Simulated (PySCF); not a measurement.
**CH2S (methanethial) at 5 levels**

Aim: a comparison of 5 runs (BCCD(T)/STO-3G, CCSDT(Q)/STO-3G, CCSDTQ/STO-3G, NEVPT2(2,2)/STO-3G, QCISD(T)/STO-3G) of CH2S (methanethial). 

Program for the calculation: PySCF 2.14.0.

15 further runs of the same task are left out: 7 that didn't finish, 8 set aside as unsound or not needed.

## Step 1: The molecule

The species is CH2S (4 atoms), meant as a singlet with charge 0. SMILES: `C=S`. Geometry: relaxed at PBE0-D4/def2-TZVP.

Bond lengths: C1–S2 1.599 Å, C1–H3 1.090 Å, C1–H4 1.090 Å. Angles: S2–C1–H3 122.2°, S2–C1–H4 122.2°, H3–C1–H4 115.6°.

## Step 2: The energy at BCCD(T)/STO-3G (run 1)

Contents of run.py:

```python
# C=S
from pyscf import gto, scf, cc
from pyscf.cc.bccd import bccd_kernel_

molecule = gto.M(
    atom='C -0.096100 -0.033540 -0.040190; S 1.308390 0.456540 0.547110; H -0.972060 -0.177290 0.593080; H -0.240220 -0.245710 -1.100000',
    spin=0,
    max_memory=1860,
    verbose=3,
    basis='sto-3g',
    charge=0,
)

mf = scf.RHF(molecule)
mf.conv_tol = 1e-10
mf.kernel()
if not mf.converged:
    mf = mf.newton().run(mf.mo_coeff, mf.mo_occ)

mycc = cc.CCSD(mf, frozen=6).run()
mycc = bccd_kernel_(mycc, diis=True)
e_t = mycc.ccsd_t()
energy = mycc.e_tot + e_t
print('E = %.10f Eh' % energy)
```

Started as:

```
OMP_NUM_THREADS=1 python run.py
```

The program printed:

```text
converged SCF energy = -431.670270076997
E(CCSD) = -431.8012816977368  E_corr = -0.131011620739907
BCCD loop starts.

******** <class 'pyscf.cc.ccsd.CCSD'> ********
CC2 = 0
CCSD nocc = 6, nmo = 10
frozen orbitals 6
max_cycle = 50
direct = 0
conv_tol = 1e-07
conv_tol_normt = 1e-05
diis_space = 6
diis_start_cycle = 0
diis_start_energy_diff = 1e+09
Init E_corr(CCSD) = -0.130722253393536
cycle = 1  E_corr(CCSD) = -0.132517208790138  dE = -0.0017949554  norm(t1,t2) = 0.0299659
cycle = 2  E_corr(CCSD) = -0.131875175078828  dE = 0.000642033711  norm(t1,t2) = 0.00474015
cycle = 3  E_corr(CCSD) = -0.131950916708229  dE = -7.57416294e-05  norm(t1,t2) = 0.00207623
cycle = 4  E_corr(CCSD) = -0.131905720216666  dE = 4.51964916e-05  norm(t1,t2) = 0.000669442
cycle = 5  E_corr(CCSD) = -0.131902480373338  dE = 3.23984333e-06  norm(t1,t2) = 9.77519e-05
cycle = 6  E_corr(CCSD) = -0.131900517253859  dE = 1.96311948e-06  norm(t1,t2) = 2.52443e-05
cycle = 7  E_corr(CCSD) = -0.131899336325426  dE = 1.18092843e-06  norm(t1,t2) = 8.38282e-06
cycle = 8  E_corr(CCSD) = -0.131899056071549  dE = 2.80253877e-07  norm(t1,t2) = 2.073e-06
cycle = 9  E_corr(CCSD) = -0.131898925931764  dE = 1.30139785e-07  norm(t1,t2) = 7.53612e-07
cycle = 10  E_corr(CCSD) = -0.1318989115099  dE = 1.4421864e-08  norm(t1,t2) = 1.47592e-07
CCSD converged
E(CCSD) = -431.8011332165212  E_corr = -0.1318989115099001
BCC iter:    0  E:    -431.801133216521  dE:    1.485e-04  |t1|:    7.040e-03

******** <class 'pyscf.cc.ccsd.CCSD'> ********
CC2 = 0
CCSD nocc = 6, nmo = 10
frozen orbitals 6
max_cycle = 50
direct = 0
conv_tol = 1e-07
conv_tol_normt = 1e-05
diis_space = 6
diis_start_cycle = 0
diis_start_energy_diff = 1e+09
Init E_corr(CCSD) = -0.131734513918366
cycle = 1  E_corr(CCSD) = -0.13151695517447  dE = 0.000217558744  norm(t1,t2) = 0.00796201
cycle = 2  E_corr(CCSD) = -0.131633263429386  dE = -0.000116308255  norm(t1,t2) = 0.000808991
cycle = 3  E_corr(CCSD) = -0.131617812666741  dE = 1.54507626e-05  norm(t1,t2) = 0.000251123
cycle = 4  E_corr(CCSD) = -0.131622728496638  dE = -4.9158299e-06  norm(t1,t2) = 8.52898e-05
cycle = 5  E_corr(CCSD) = -0.131623783341201  dE = -1.05484456e-06  norm(t1,t2) = 1.61759e-05
cycle = 6  E_corr(CCSD) = -0.131624739874949  dE = -9.56533749e-07  norm(t1,t2) = 6.35866e-06
cycle = 7  E_corr(CCSD) = -0.131625079522261  dE = -3.39647311e-07  norm(t1,t2) = 1.74643e-06
cycle = 8  E_corr(CCSD) = -0.131625124150528  dE = -4.46282676e-08  norm(t1,t2) = 3.48045e-07
CCSD converged
E(CCSD) = -431.8011556497742  E_corr = -0.1316251241505283
BCC iter:    1  E:    -431.801155649774  dE:   -2.243e-05  |t1|:    8.001e-04

******** <class 'pyscf.cc.ccsd.CCSD'> ********
CC2 = 0
CCSD nocc = 6, nmo = 10
frozen orbitals 6
max_cycle = 50
direct = 0
conv_tol = 1e-07
conv_tol_normt = 1e-05
diis_space = 6
diis_start_cycle = 0
diis_start_energy_diff = 1e+09
Init E_corr(CCSD) = -0.131631782893427
cycle = 1  E_corr(CCSD) = -0.131654575764113  dE = -2.27928707e-05  norm(t1,t2) = 0.000850791
cycle = 2  E_corr(CCSD) = -0.131642713510923  dE = 1.18622532e-05  norm(t1,t2) = 8.38873e-05
cycle = 3  E_corr(CCSD) = -0.131644577213913  dE = -1.86370299e-06  norm(t1,t2) = 2.02466e-05
cycle = 4  E_corr(CCSD) = -0.131644333782977  dE = 2.43430936e-07  norm(t1,t2) = 6.02779e-06
cycle = 5  E_corr(CCSD) = -0.131644274695401  dE = 5.90875758e-08  norm(t1,t2) = 1.33699e-06
CCSD converged
E(CCSD) = -431.8011527127188  E_corr = -0.1316442746954014
BCC iter:    2  E:    -431.801152712719  dE:    2.937e-06  |t1|:    1.753e-05

******** <class 'pyscf.cc.ccsd.CCSD'> ********
CC2 = 0
CCSD nocc = 6, nmo = 10
frozen orbitals 6
max_cycle = 50
direct = 0
conv_tol = 1e-07
conv_tol_normt = 1e-05
diis_space = 6
diis_start_cycle = 0
diis_start_energy_diff = 1e+09
Init E_corr(CCSD) = -0.131644299011752
cycle = 1  E_corr(CCSD) = -0.131644243814264  dE = 5.51974879e-08  norm(t1,t2) = 1.57226e-05
cycle = 2  E_corr(CCSD) = -0.13164430736253  dE = -6.3548266e-08  norm(t1,t2) = 3.06354e-06
CCSD converged
E(CCSD) = -431.8011527443358  E_corr = -0.1316443073625303
BCC iter:    3  E:    -431.801152744336  dE:   -3.162e-08  |t1|:    8.429e-07
CCSD(T) correction = -0.00103883608630422
E = -431.8021915804 Eh
```

It took 0.78 s on 1 thread of Arm Neoverse V2, shared host; peak memory 0.1 GiB.

## Step 3: The energy at CCSDT(Q)/STO-3G (run 2)

Contents of job.py:

```python
from pyscf import gto, scf, cc

mol = gto.M(
    atom=[
    ('C', (-0.096100, -0.033540, -0.040190)),
    ('S', (1.308390, 0.456540, 0.547110)),
    ('H', (-0.972060, -0.177290, 0.593080)),
    ('H', (-0.240220, -0.245710, -1.100000)),
],
    max_memory=1860,
    verbose=4,
    basis='sto-3g',
)

myscf = scf.RHF(mol)
myscf.conv_tol = 1e-10
myscf.kernel()
if not myscf.converged:
    myscf = myscf.newton().run(myscf.mo_coeff, myscf.mo_occ)

mycc = cc.CCSDT(myscf, frozen=6)
mycc.kernel()
e_bracket, e_q = mycc.ccsdt_q()
energy = mycc.e_tot + e_q
print(f'total energy: {energy:.8f} hartree')
```

Started as:

```
OMP_NUM_THREADS=1 python job.py
```

The program printed:

```text
PySCF version 2.14.0

[INPUT] num. atoms = 4
[INPUT] num. electrons = 24
[INPUT] charge = 0
[INPUT] spin (= nelec alpha-beta = 2S) = 0
[INPUT] symmetry False subgroup None
[INPUT] Mole.unit = angstrom
[INPUT] Symbol           X                Y                Z      unit          X                Y                Z       unit  Magmom
[INPUT]  1 C     -0.096100000000  -0.033540000000  -0.040190000000 AA   -0.181602680571  -0.063381414218  -0.075948092946 Bohr   0.0
[INPUT]  2 S      1.308390000000   0.456540000000   0.547110000000 AA    2.472498764120   0.862735564909   1.033888060011 Bohr   0.0
[INPUT]  3 H     -0.972060000000  -0.177290000000   0.593080000000 AA   -1.836927176645  -0.335029544624   1.120758769957 Bohr   0.0
[INPUT]  4 H     -0.240220000000  -0.245710000000  -1.100000000000 AA   -0.453950009643  -0.464324606067  -2.078698737022 Bohr   0.0

nuclear repulsion = 45.0283019022881
number of shells = 10
number of NR pGTOs = 48
number of NR cGTOs = 16
basis = sto-3g
ecp = {}

[... 37 lines left out ...]
converged SCF energy = -431.670270076997
[... 16 lines left out ...]
WARN: A large `blksize` is being used, which may cause large memory consumption
[... 3 lines left out ...]
WARN: A large `blksize_oovv` is being used, which may cause large memory consumption
[... 3 lines left out ...]
WARN: A large `blksize_oooo` is being used, which may cause large memory consumption
[... 13 lines left out ...]
Init t2, MP2 energy = -431.777030800665  E_corr(MP2) -0.106760723668
[... 13 lines left out ...]
RCCSDT converged
[... 5 lines left out ...]
total energy: -431.80293463 hartree
```

Wall time 0.9 s (1 thread of Arm Neoverse V2, shared host); peak memory 0.1 GiB.

## Step 4: A single-point energy at CCSDTQ/STO-3G (run 3)

Contents of input.py:

```python
from pyscf import gto, cc

molecule = gto.Mole()
molecule.atom = '''
C     -0.181603    -0.063381    -0.075948
S      2.472499     0.862736     1.033888
H     -1.836927    -0.335030     1.120759
H     -0.453950    -0.464325    -2.078699
'''
molecule.verbose = 3
molecule.basis = 'sto-3g'
molecule.charge = 0
molecule.unit = 'bohr'
molecule.max_memory = 1860
molecule.build()

myscf = molecule.RHF()
myscf.conv_tol = 1e-10
myscf.kernel()
if not myscf.converged:
    myscf = myscf.newton().run(myscf.mo_coeff, myscf.mo_occ)

mycc = cc.CCSDTQ(myscf, frozen=6)
mycc.kernel()
e_tot = mycc.e_tot
print('E(%s) = %.9f' % ('CCSDTQ', e_tot))
```

Started as:

```
OMP_NUM_THREADS=1 python input.py
```

The program printed:

```text
converged SCF energy = -431.67027006241
_make_eris_incore_RCCSDTQ

WARN: A large `blksize` is being used, which may cause large memory consumption
      for storing contraction intermediates. If memory is sufficient, consider using
      `pyscf.cc.rccsdtq_highm.RCCSDTQ` instead.

RCCSDTQ converged
E(RCCSDTQ) = -431.8030138358963   E_corr = -0.1327437734859063
E_corr(same-spin) = -0.0119078703522318
E_corr(oppo-spin) = -0.120835903133675
E(CCSDTQ) = -431.803013836
```

It took 3.3 s on 1 thread of Arm Neoverse V2, shared host; peak memory 0.12 GiB.

Run 4 isn't shown in full; the table further down has it.

## Step 5: The energy at QCISD(T)/STO-3G (run 5)

Contents of job.py:

```python
# C=S
from pyscf import gto, scf, cc

mol = gto.M(
    atom=[
    ('C', (-0.096100, -0.033540, -0.040190)),
    ('S', (1.308390, 0.456540, 0.547110)),
    ('H', (-0.972060, -0.177290, 0.593080)),
    ('H', (-0.240220, -0.245710, -1.100000)),
],
    verbose=4,
    max_memory=1860,
    spin=0,
    basis='sto-3g',
)

mf = scf.RHF(mol)
mf.conv_tol = 1e-10
mf.kernel()
if not mf.converged:
    mf = mf.newton().run(mf.mo_coeff, mf.mo_occ)

mycc = cc.QCISD(mf, frozen=6)
mycc.kernel()
e_t = mycc.qcisd_t()
energy = mycc.e_tot + e_t
print('E(%s) = %.9f' % ('QCISD(T)', energy))
```

Started as:

```
OMP_NUM_THREADS=1 python job.py
```

The program printed:

```text
PySCF version 2.14.0

[INPUT] num. atoms = 4
[INPUT] num. electrons = 24
[INPUT] charge = 0
[INPUT] spin (= nelec alpha-beta = 2S) = 0
[INPUT] symmetry False subgroup None
[INPUT] Mole.unit = angstrom
[INPUT] Symbol           X                Y                Z      unit          X                Y                Z       unit  Magmom
[INPUT]  1 C     -0.096100000000  -0.033540000000  -0.040190000000 AA   -0.181602680571  -0.063381414218  -0.075948092946 Bohr   0.0
[INPUT]  2 S      1.308390000000   0.456540000000   0.547110000000 AA    2.472498764120   0.862735564909   1.033888060011 Bohr   0.0
[INPUT]  3 H     -0.972060000000  -0.177290000000   0.593080000000 AA   -1.836927176645  -0.335029544624   1.120758769957 Bohr   0.0
[INPUT]  4 H     -0.240220000000  -0.245710000000  -1.100000000000 AA   -0.453950009643  -0.464324606067  -2.078698737022 Bohr   0.0

nuclear repulsion = 45.0283019022881
number of shells = 10
number of NR pGTOs = 48
number of NR cGTOs = 16
basis = sto-3g
ecp = {}

******** <class 'pyscf.scf.hf.RHF'> ********
method = RHF
initial guess = minao
damping factor = 0
level_shift factor = 0
DIIS = <class 'pyscf.scf.diis.CDIIS'>
diis_start_cycle = 1
diis_space = 8
diis_damp = 0
SCF conv_tol = 1e-10
SCF conv_tol_grad = None
SCF max_cycles = 50
direct_scf = True
direct_scf_tol = 1e-13
Set gradient conv threshold to 1e-05
Initial guess from minao.
init E= -431.544685632598
  HOMO = -0.19380274944235  LUMO = 0.0447923570340515  gap/eV = 6.49250
cycle= 1 E= -431.577099162345  delta_E= -0.0324  |g|= 0.457  |ddm|= 2.57
  HOMO = -0.150268264026437  LUMO = 0.17529185686271  gap/eV = 8.85894
cycle= 2 E= -431.628850685332  delta_E= -0.0518  |g|= 0.362  |ddm|=  1.2
  HOMO = -0.222794012485235  LUMO = 0.213708695343158  gap/eV = 11.87784
cycle= 3 E= -431.669629191209  delta_E= -0.0408  |g|= 0.0308  |ddm|= 0.478
  HOMO = -0.239058724220375  LUMO = 0.215060972109393  gap/eV = 12.35723
cycle= 4 E= -431.670191417958  delta_E= -0.000562  |g|= 0.00889  |ddm|= 0.0785
  HOMO = -0.239953904236303  LUMO = 0.212606683620444  gap/eV = 12.31480
cycle= 5 E= -431.670261760845  delta_E= -7.03e-05  |g|= 0.00328  |ddm|= 0.0305
  HOMO = -0.241007565944527  LUMO = 0.213563896238877  gap/eV = 12.36952
cycle= 6 E= -431.670269996743  delta_E= -8.24e-06  |g|= 0.000308  |ddm|= 0.0124
  HOMO = -0.241161672066312  LUMO = 0.213344199720851  gap/eV = 12.36773
cycle= 7 E= -431.670270076672  delta_E= -7.99e-08  |g|= 2.19e-05  |ddm|= 0.00127
  HOMO = -0.241163366295162  LUMO = 0.213360771009468  gap/eV = 12.36823
cycle= 8 E= -431.670270076993  delta_E= -3.21e-10  |g|= 2.75e-06  |ddm|= 9e-05
  HOMO = -0.241161710985745  LUMO = 0.213359657968839  gap/eV = 12.36816
cycle= 9 E= -431.670270076997  delta_E= -3.47e-12  |g|= 1.03e-07  |ddm|= 7.42e-06
  HOMO = -0.241161720290723  LUMO = 0.213359730216081  gap/eV = 12.36816
Extra cycle  E= -431.670270076997  delta_E= -2.84e-13  |g|= 2.52e-08  |ddm|= 2.22e-07
converged SCF energy = -431.670270076997

******** <class 'pyscf.cc.qcisd.QCISD'> ********
QCISD nocc = 6, nmo = 10
frozen orbitals 6
max_cycle = 50
direct = 0
conv_tol = 1e-07
conv_tol_normt = 1e-05
diis_space = 6
diis_start_cycle = 0
diis_start_energy_diff = 1e+09
Init t2, MP2 energy = -431.777030800665  E_corr(MP2) -0.106760723668189
Init E_corr(QCISD) = -0.106760723668189
cycle = 1  E_corr(QCISD) = -0.119816539598372  dE = -0.0130558159  norm(t1,t2) = 0.0561672
cycle = 2  E_corr(QCISD) = -0.125966744654081  dE = -0.00615020506  norm(t1,t2) = 0.0273958
cycle = 3  E_corr(QCISD) = -0.13095644215859  dE = -0.0049896975  norm(t1,t2) = 0.014697
cycle = 4  E_corr(QCISD) = -0.131373361263855  dE = -0.000416919105  norm(t1,t2) = 0.00268828
cycle = 5  E_corr(QCISD) = -0.131235971829116  dE = 0.000137389435  norm(t1,t2) = 0.00083657
cycle = 6  E_corr(QCISD) = -0.131232523244462  dE = 3.44858465e-06  norm(t1,t2) = 0.000103355
cycle = 7  E_corr(QCISD) = -0.131231304196486  dE = 1.21904798e-06  norm(t1,t2) = 3.33886e-05
cycle = 8  E_corr(QCISD) = -0.131230755689583  dE = 5.48506903e-07  norm(t1,t2) = 9.42947e-06
cycle = 9  E_corr(QCISD) = -0.131230714624718  dE = 4.10648647e-08  norm(t1,t2) = 2.46833e-06
QCISD converged
E(QCISD) = -431.8015007916216  E_corr = -0.1312307146247182
QCISD(T) correction = -0.000795207710813332
E(QCISD(T)) = -431.802295999
```

Run time: 0.6 s. Hardware: 1 thread of Arm Neoverse V2, shared host; peak memory 0.1 GiB.

## Step 6: All runs side by side

```
run               level  frozen core orbitals      active selection  energy (Eh)  correlation energy (mEh)  wall time
  1      BCCD(T)/STO-3G                     6                     –  -431.802192                    -131.9     0.78 s
  2     CCSDT(Q)/STO-3G                     6                     –  -431.802935                    -132.7      0.9 s
  3       CCSDTQ/STO-3G                     6                     –  -431.803014                    -132.7      3.3 s
  4  NEVPT2(2,2)/STO-3G                     –  mp2 natural orbitals  -431.784896                         –     0.74 s
  5     QCISD(T)/STO-3G                     6                     –  -431.802296                    -132.0      0.6 s
```

## Step 7: What came out

| quantity | value |
| --- | --- |
| run 5: total energy | -431.80230 Eh |
| run 5: dipole moment (Hartree–Fock density) | 0.87 D |
| run 5: HOMO energy (Hartree–Fock orbitals) | -6.56 eV |
| run 5: LUMO energy (Hartree–Fock orbitals) | 5.81 eV |
| run 5: HOMO–LUMO gap (Hartree–Fock orbitals) | 12.37 eV |
| run 5: correlation energy (6 core orbitals frozen) | -132.0 mEh |
| run 5: (T) correction | -0.80 mEh |
| run 5: T1 diagnostic | 0.008 |

What this shows: In runs 1, 2, 3, 4, 5 the basis is minimal, so the values are rough. All runs together took 6.3 s, the longest 3.3 s.
